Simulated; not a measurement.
# How the smallest direct gap on the k points sampled of Y2O3 (Ia-3, No. 206) moves with the method

No measured value is used here.

```csv
level (code),value (eV)
LDA,4.01
PBE,4.19
PBEsol,4.05
r²SCAN,4.69
```

Computed values are for a static lattice. Spin–orbit coupling is included only where a level's name says +SOC; with heavier elements it mostly lowers gaps and can invert bands.  Values are at a fixed cell, not relaxed at this level and not confirmed as the measured one. Cutoffs differ between the levels. The program's density-functional and Hartree–Fock values are scalar-relativistic unless marked +SOC, with PAW data made under PBE.

The program is a code for electronic structure.
